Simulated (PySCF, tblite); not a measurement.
# CH4N+: changes of charge, part 3 of 3

tblite 0.8.0 and PySCF 2.14.0. Atoms count from 0.

### Step 21. Single point (CH4N radical): wavefunction

Geometry: PBE0-D3(BJ)/def2-SVP, that of another charge or spin state.

What the job is given:

```
{"job": {"kind": "sp", "xc": "MP2", "basis": "ma-def2-TZVP", "grid": 2}, "charge": 0, "multiplicity": 2}
C     -0.632970     0.033685    -0.016841
N      0.638055    -0.032606     0.002602
H     -1.228952    -0.876357     0.123649
H     -1.126539     1.000496    -0.174187
H      1.225809     0.797468    -0.125202
H      1.132085    -0.919114     0.146945
```

With the program's defaults for keys left out, this is: wavefunction single point, frozen core, gas phase.

Log:

```text
final grid: 43688 points
cycle   1  E = -94.6030508741  dE = -2.781e-02  |g| = 1.056e-01  |ddm| = 2.422e-01
cycle   2  E = -94.6105234676  dE = -7.473e-03  |g| = 6.296e-02  |ddm| = 2.713e-01
cycle   3  E = -94.6129321822  dE = -2.409e-03  |g| = 2.250e-02  |ddm| = 5.266e-02
cycle   4  E = -94.6145522472  dE = -1.620e-03  |g| = 8.998e-03  |ddm| = 1.490e-01
cycle   5  E = -94.6147038517  dE = -1.516e-04  |g| = 4.236e-03  |ddm| = 3.198e-02
cycle   6  E = -94.6147482034  dE = -4.435e-05  |g| = 1.527e-03  |ddm| = 1.243e-02
cycle   7  E = -94.6147530615  dE = -4.858e-06  |g| = 7.440e-04  |ddm| = 3.601e-03
cycle   8  E = -94.6147542541  dE = -1.193e-06  |g| = 2.483e-04  |ddm| = 2.845e-03
cycle   9  E = -94.6147543801  dE = -1.260e-07  |g| = 1.104e-04  |ddm| = 5.783e-04
cycle  10  E = -94.6147544018  dE = -2.169e-08  |g| = 4.103e-05  |ddm| = 2.981e-04
cycle  11  E = -94.6147544054  dE = -3.613e-09  |g| = 1.042e-05  |ddm| = 9.791e-05
converged SCF energy = -94.6147544054
E(HF, exact integrals) = -94.6147840574
E(MP2) = -94.9765115228
```

Run time: 2 s. Hardware: 1 thread of Arm Neoverse V1, shared host.

### Step 22. Single point (CH4N+): wavefunction

Geometry: PBE0-D3(BJ)/def2-SVP, that of another charge or spin state.

What the job is given:

```
{"job": {"kind": "sp", "xc": "MP2", "basis": "ma-def2-TZVP", "grid": 2}, "charge": 1, "multiplicity": 1}
C     -0.663565     0.054437     0.088244
N      0.691010    -0.065138    -0.187710
H     -1.251323    -0.866650     0.065187
H     -1.149936     0.978034    -0.235585
H      1.239403     0.775595    -0.041569
H      1.148809    -0.869818     0.226808
```

With the program's defaults for keys left out, this is: wavefunction single point, frozen core, gas phase.

Log:

```text
final grid: 43688 points
cycle   1  E = -94.3133985562  dE =  3.590e-01  |g| = 4.555e-01  |ddm| = 1.438e+00
cycle   2  E = -94.3781211591  dE = -6.472e-02  |g| = 1.692e-01  |ddm| = 3.816e-01
cycle   3  E = -94.3845031623  dE = -6.382e-03  |g| = 3.028e-02  |ddm| = 1.137e-01
cycle   4  E = -94.3849536916  dE = -4.505e-04  |g| = 6.365e-03  |ddm| = 3.831e-02
cycle   5  E = -94.3849859033  dE = -3.221e-05  |g| = 2.974e-03  |ddm| = 8.412e-03
cycle   6  E = -94.3849935440  dE = -7.641e-06  |g| = 1.158e-03  |ddm| = 4.510e-03
cycle   7  E = -94.3849948379  dE = -1.294e-06  |g| = 6.196e-04  |ddm| = 1.919e-03
cycle   8  E = -94.3849950178  dE = -1.798e-07  |g| = 5.644e-05  |ddm| = 8.640e-04
cycle   9  E = -94.3849950197  dE = -1.981e-09  |g| = 1.394e-05  |ddm| = 9.301e-05
converged SCF energy = -94.3849950197
E(HF, exact integrals) = -94.3850054948
E(MP2) = -94.7388810142
```

It took 1.1 s on 1 thread of Arm Neoverse V1, shared host.

### Step 23. Single point (CH₄N radical, [CH2]N): wavefunction

Geometry: PBE0-D3(BJ)/def2-SVP.

Settings changed since step 22:

```diff
@@ -1,2 +1,2 @@
-{"job": {"kind": "sp", "xc": "MP2", "basis": "ma-def2-TZVP", "grid": 2}, "charge": 1, "multiplicity": 1}
+{"job": {"kind": "sp", "xc": "MP2", "basis": "ma-def2-TZVP", "grid": 2}, "charge": 0, "multiplicity": 2}
 C     -0.663565     0.054437     0.088244
```

Method: wavefunction single point, frozen core, gas phase.

Log:

```text
final grid: 43688 points
cycle   1  E = -94.6205143845  dE = -3.535e-02  |g| = 1.094e-01  |ddm| = 2.588e-01
cycle   2  E = -94.6285588338  dE = -8.044e-03  |g| = 5.639e-02  |ddm| = 1.793e-01
cycle   3  E = -94.6307256853  dE = -2.167e-03  |g| = 2.179e-02  |ddm| = 4.262e-02
cycle   4  E = -94.6320482373  dE = -1.323e-03  |g| = 8.055e-03  |ddm| = 8.927e-02
cycle   5  E = -94.6321415038  dE = -9.327e-05  |g| = 4.217e-03  |ddm| = 1.464e-02
cycle   6  E = -94.6321843454  dE = -4.284e-05  |g| = 1.525e-03  |ddm| = 1.176e-02
cycle   7  E = -94.6321898388  dE = -5.493e-06  |g| = 6.548e-04  |ddm| = 4.032e-03
cycle   8  E = -94.6321907831  dE = -9.443e-07  |g| = 2.202e-04  |ddm| = 1.879e-03
cycle   9  E = -94.6321908846  dE = -1.015e-07  |g| = 8.908e-05  |ddm| = 5.876e-04
cycle  10  E = -94.6321909006  dE = -1.598e-08  |g| = 3.468e-05  |ddm| = 2.061e-04
cycle  11  E = -94.6321909028  dE = -2.241e-09  |g| = 1.159e-05  |ddm| = 7.836e-05
converged SCF energy = -94.6321909028
E(HF, exact integrals) = -94.6322122343
E(MP2) = -94.9909189252
```

It took 2 s on 1 thread of Arm Neoverse V1, shared host.

### Step 24. Changes of charge: MP2/ma-def2-TZVP

This step combines the energies above: geometries from PBE0-D3(BJ)/def2-SVP, zero-point and thermal terms from PBE0-D3(BJ)/def2-SVP.

What the job is given:

```
{"job": {"kind": "rx", "dirs": [-1], "geom": {"xc": "PBE0", "basis": "def2-SVP", "d3": "d3bj", "grid": 1}, "hess": 1, "level": {"xc": "MP2", "basis": "ma-def2-TZVP"}}, "charge": 1, "multiplicity": 1}
C     -0.632970     0.033685    -0.016841
N      0.638055    -0.032606     0.002602
H     -1.228952    -0.876357     0.123649
H     -1.126539     1.000496    -0.174187
H      1.225809     0.797468    -0.125202
H      1.132085    -0.919114     0.146945
```

Output (the driver's rows laid out field by field):

```text
ionisation and electron attachment, MP2/ma-def2-TZVP // PBE0-D3(BJ)/def2-SVP

row 1
  change                  reduction
  charge                  0
  multiplicity            2
  vertical_ev             5.5854
  vertical_s2             0.764
  formula                 CH4N
  smiles                  [CH2]N
  kept                    yes
  pieces                  1
  point_group             Cs
  adiabatic_electronic_ev 5.9774
  adiabatic_ev            6.0839
  free_energy_ev          6.1276
  s2                      0.763
  bonds_moved             0 1 1.273 1.388; 1 4 1.025 1.014; 1 5 1.025 1.014
  spin_on                 0 C 0.957; 1 N 0.135
  charge_moved            0 C -0.369; 1 N -0.241; 3 H -0.103; 2 H -0.103
  vertical_back_ev        6.8583
  relaxation_parent_ev    0.8809
  relaxation_ion_ev       0.392
  reorganisation_ev       1.2729
```

It took 6.2 s on 1 thread of Arm Neoverse V1, shared host.

Energy taken up on oxidation, or given off on reduction (eV; adiabatic with zero-point energy):

```csv
change,product,vertical,adiabatic,free energy,reorganisation,⟨S²⟩
reduction (multiplicity 2),[CH2]N,5.59,6.08,6.13,1.27,0.76
```

On reduction to multiplicity 2 charge changes most on C0 (-0.37 e), N1 (-0.24 e), H3 (-0.10 e); the spin sits on C0 (0.96), N1 (0.14); the bond C0–N1 goes from 1.273 to 1.388 Å.

### Step 25. Single point (CH₄N+): HF/ma-def2-TZVP

Geometry: PBE0-D3(BJ)/def2-SVP.

What the job is given:

```
{"job": {"kind": "sp", "xc": "HF", "basis": "ma-def2-TZVP", "grid": 2}, "charge": 1, "multiplicity": 1}
C     -0.632970     0.033685    -0.016841
N      0.638055    -0.032606     0.002602
H     -1.228952    -0.876357     0.123649
H     -1.126539     1.000496    -0.174187
H      1.225809     0.797468    -0.125202
H      1.132085    -0.919114     0.146945
```

Log:

```text
final grid: 43688 points
cycle   1  E = -94.3605528954  dE =  5.244e-01  |g| = 4.269e-01  |ddm| = 1.459e+00
cycle   2  E = -94.4168671813  dE = -5.631e-02  |g| = 1.736e-01  |ddm| = 3.497e-01
cycle   3  E = -94.4228894375  dE = -6.022e-03  |g| = 3.461e-02  |ddm| = 1.033e-01
cycle   4  E = -94.4233088031  dE = -4.194e-04  |g| = 1.272e-02  |ddm| = 3.722e-02
cycle   5  E = -94.4233468797  dE = -3.808e-05  |g| = 2.657e-03  |ddm| = 8.477e-03
cycle   6  E = -94.4233514440  dE = -4.564e-06  |g| = 1.147e-03  |ddm| = 3.211e-03
cycle   7  E = -94.4233523141  dE = -8.701e-07  |g| = 3.491e-04  |ddm| = 1.627e-03
cycle   8  E = -94.4233523961  dE = -8.203e-08  |g| = 3.593e-05  |ddm| = 5.953e-04
cycle   9  E = -94.4233523969  dE = -7.748e-10  |g| = 5.896e-06  |ddm| = 6.079e-05
converged SCF energy = -94.4233523969
```

It took 0.26 s on 1 thread of Arm Neoverse V1, shared host.

### Step 26. Single point (CH4N radical): HF/ma-def2-TZVP

Geometry: PBE0-D3(BJ)/def2-SVP, that of another charge or spin state.

Settings changed since step 25:

```diff
@@ -1,2 +1,2 @@
-{"job": {"kind": "sp", "xc": "HF", "basis": "ma-def2-TZVP", "grid": 2}, "charge": 1, "multiplicity": 1}
+{"job": {"kind": "sp", "xc": "HF", "basis": "ma-def2-TZVP", "grid": 2}, "charge": 0, "multiplicity": 2}
 C     -0.632970     0.033685    -0.016841
```

Log:

```text
final grid: 43688 points
cycle   1  E = -94.6030508741  dE = -2.781e-02  |g| = 1.056e-01  |ddm| = 2.422e-01
cycle   2  E = -94.6105234676  dE = -7.473e-03  |g| = 6.296e-02  |ddm| = 2.713e-01
cycle   3  E = -94.6129321822  dE = -2.409e-03  |g| = 2.250e-02  |ddm| = 5.266e-02
cycle   4  E = -94.6145522472  dE = -1.620e-03  |g| = 8.998e-03  |ddm| = 1.490e-01
cycle   5  E = -94.6147038517  dE = -1.516e-04  |g| = 4.236e-03  |ddm| = 3.198e-02
cycle   6  E = -94.6147482034  dE = -4.435e-05  |g| = 1.527e-03  |ddm| = 1.243e-02
cycle   7  E = -94.6147530615  dE = -4.858e-06  |g| = 7.440e-04  |ddm| = 3.601e-03
cycle   8  E = -94.6147542541  dE = -1.193e-06  |g| = 2.483e-04  |ddm| = 2.845e-03
cycle   9  E = -94.6147543801  dE = -1.260e-07  |g| = 1.104e-04  |ddm| = 5.783e-04
cycle  10  E = -94.6147544018  dE = -2.169e-08  |g| = 4.103e-05  |ddm| = 2.981e-04
cycle  11  E = -94.6147544054  dE = -3.613e-09  |g| = 1.042e-05  |ddm| = 9.791e-05
converged SCF energy = -94.6147544054
```

Run time: 0.36 s. Hardware: 1 thread of Arm Neoverse V1, shared host.

### Step 27. Single point (CH₄N+): HF/ma-def2-TZVP

Geometry: PBE0-D3(BJ)/def2-SVP, that of another charge or spin state.

What the job is given:

```
{"job": {"kind": "sp", "xc": "HF", "basis": "ma-def2-TZVP", "grid": 2}, "charge": 1, "multiplicity": 1}
C     -0.663565     0.054437     0.088244
N      0.691010    -0.065138    -0.187710
H     -1.251323    -0.866650     0.065187
H     -1.149936     0.978034    -0.235585
H      1.239403     0.775595    -0.041569
H      1.148809    -0.869818     0.226808
```

Log:

```text
final grid: 43688 points
cycle   1  E = -94.3133985562  dE =  3.590e-01  |g| = 4.555e-01  |ddm| = 1.438e+00
cycle   2  E = -94.3781211591  dE = -6.472e-02  |g| = 1.692e-01  |ddm| = 3.816e-01
cycle   3  E = -94.3845031623  dE = -6.382e-03  |g| = 3.028e-02  |ddm| = 1.137e-01
cycle   4  E = -94.3849536916  dE = -4.505e-04  |g| = 6.365e-03  |ddm| = 3.831e-02
cycle   5  E = -94.3849859033  dE = -3.221e-05  |g| = 2.974e-03  |ddm| = 8.412e-03
cycle   6  E = -94.3849935440  dE = -7.641e-06  |g| = 1.158e-03  |ddm| = 4.510e-03
cycle   7  E = -94.3849948379  dE = -1.294e-06  |g| = 6.196e-04  |ddm| = 1.919e-03
cycle   8  E = -94.3849950178  dE = -1.798e-07  |g| = 5.644e-05  |ddm| = 8.640e-04
cycle   9  E = -94.3849950197  dE = -1.981e-09  |g| = 1.394e-05  |ddm| = 9.301e-05
converged SCF energy = -94.3849950197
```

Wall time 0.26 s (1 thread of Arm Neoverse V1, shared host).

### Step 28. Single point (CH₄N radical, [CH2]N): HF/ma-def2-TZVP

Geometry: PBE0-D3(BJ)/def2-SVP.

Settings changed since step 27:

```diff
@@ -1,2 +1,2 @@
-{"job": {"kind": "sp", "xc": "HF", "basis": "ma-def2-TZVP", "grid": 2}, "charge": 1, "multiplicity": 1}
+{"job": {"kind": "sp", "xc": "HF", "basis": "ma-def2-TZVP", "grid": 2}, "charge": 0, "multiplicity": 2}
 C     -0.663565     0.054437     0.088244
```

Log:

```text
final grid: 43688 points
cycle   1  E = -94.6205143845  dE = -3.535e-02  |g| = 1.094e-01  |ddm| = 2.588e-01
cycle   2  E = -94.6285588338  dE = -8.044e-03  |g| = 5.639e-02  |ddm| = 1.793e-01
cycle   3  E = -94.6307256853  dE = -2.167e-03  |g| = 2.179e-02  |ddm| = 4.262e-02
cycle   4  E = -94.6320482373  dE = -1.323e-03  |g| = 8.055e-03  |ddm| = 8.927e-02
cycle   5  E = -94.6321415038  dE = -9.327e-05  |g| = 4.217e-03  |ddm| = 1.464e-02
cycle   6  E = -94.6321843454  dE = -4.284e-05  |g| = 1.525e-03  |ddm| = 1.176e-02
cycle   7  E = -94.6321898388  dE = -5.493e-06  |g| = 6.548e-04  |ddm| = 4.032e-03
cycle   8  E = -94.6321907831  dE = -9.443e-07  |g| = 2.202e-04  |ddm| = 1.879e-03
cycle   9  E = -94.6321908846  dE = -1.015e-07  |g| = 8.908e-05  |ddm| = 5.876e-04
cycle  10  E = -94.6321909006  dE = -1.598e-08  |g| = 3.468e-05  |ddm| = 2.061e-04
cycle  11  E = -94.6321909028  dE = -2.241e-09  |g| = 1.159e-05  |ddm| = 7.836e-05
converged SCF energy = -94.6321909028
```

Run time: 0.35 s. Hardware: 1 thread of Arm Neoverse V1, shared host.

### Step 29. Changes of charge: HF/ma-def2-TZVP

This step combines the energies above: geometries from PBE0-D3(BJ)/def2-SVP, zero-point and thermal terms from PBE0-D3(BJ)/def2-SVP.

What the job is given:

```
{"job": {"kind": "rx", "dirs": [-1], "geom": {"xc": "PBE0", "basis": "def2-SVP", "d3": "d3bj", "grid": 1}, "hess": 1, "level": {"xc": "HF", "basis": "ma-def2-TZVP"}}, "charge": 1, "multiplicity": 1}
C     -0.632970     0.033685    -0.016841
N      0.638055    -0.032606     0.002602
H     -1.228952    -0.876357     0.123649
H     -1.126539     1.000496    -0.174187
H      1.225809     0.797468    -0.125202
H      1.132085    -0.919114     0.146945
```

Output (the driver's rows laid out field by field):

```text
ionisation and electron attachment, HF/ma-def2-TZVP // PBE0-D3(BJ)/def2-SVP

row 1
  change                  reduction
  charge                  0
  multiplicity            2
  vertical_ev             5.2083
  vertical_s2             0.764
  formula                 CH4N
  smiles                  [CH2]N
  kept                    yes
  pieces                  1
  point_group             Cs
  adiabatic_electronic_ev 5.6828
  adiabatic_ev            5.7892
  free_energy_ev          5.833
  s2                      0.763
  bonds_moved             0 1 1.273 1.388; 1 4 1.025 1.014; 1 5 1.025 1.014
  spin_on                 0 C 0.957; 1 N 0.135
  charge_moved            0 C -0.369; 1 N -0.241; 3 H -0.103; 2 H -0.103
  vertical_back_ev        6.7265
  relaxation_parent_ev    1.0438
  relaxation_ion_ev       0.4745
  reorganisation_ev       1.5183
```

Run time: 1.4 s. Hardware: 1 thread of Arm Neoverse V1, shared host.

Energy taken up on oxidation, or given off on reduction (eV; adiabatic with zero-point energy):

```csv
change,product,vertical,adiabatic,free energy,reorganisation,⟨S²⟩
reduction (multiplicity 2),[CH2]N,5.21,5.79,5.83,1.52,0.76
```

On reduction to multiplicity 2 charge changes most on C0 (-0.37 e), N1 (-0.24 e), H3 (-0.10 e); the spin sits on C0 (0.96), N1 (0.14); the bond C0–N1 goes from 1.273 to 1.388 Å.

### Step 30. What came out

This closing draws on all 3 parts.

```
                                                         quantity                                value
                        strongest single infrared mode (GFN2-xTB)                 906 cm⁻¹, 167 km/mol
                                     zero-point energy (GFN2-xTB)                        31.6 kcal/mol
                                                      point group                                  C2v
                             rotational constants (main isotopes)             150.78, 31.40, 25.99 GHz
energy given off on adding an electron (PBE0-D3(BJ)/ma-def2-TZVP)  vertical 5.91 eV, adiabatic 6.38 eV
    energy given off on adding an electron (CCSD(T)/ma-def2-TZVP)  vertical 5.58 eV, adiabatic 6.12 eV
        energy given off on adding an electron (MP2/ma-def2-TZVP)  vertical 5.59 eV, adiabatic 6.08 eV
         energy given off on adding an electron (HF/ma-def2-TZVP)  vertical 5.21 eV, adiabatic 5.79 eV
```

**Reading.** No mode is imaginary among the 12: a minimum at this level. The strongest single mode, at 906 cm⁻¹, is spread over several atoms, H4, H5, N1 among them. Unscaled tight-binding wavenumbers are off by several per cent, some by more. Its intensities can rank the bands wrongly. Relaxing lowered the energy by 0.013 eV in 2 steps; the close pair that moved most is C0–N1, from 1.261 to 1.273 Å (PBE0/def2-SVP). At PBE0-D3(BJ)/ma-def2-TZVP, relaxation with the zero-point term after reduction moves the energy given off from 5.91 eV (vertical) to 6.38 eV (adiabatic, with zero-point energy).
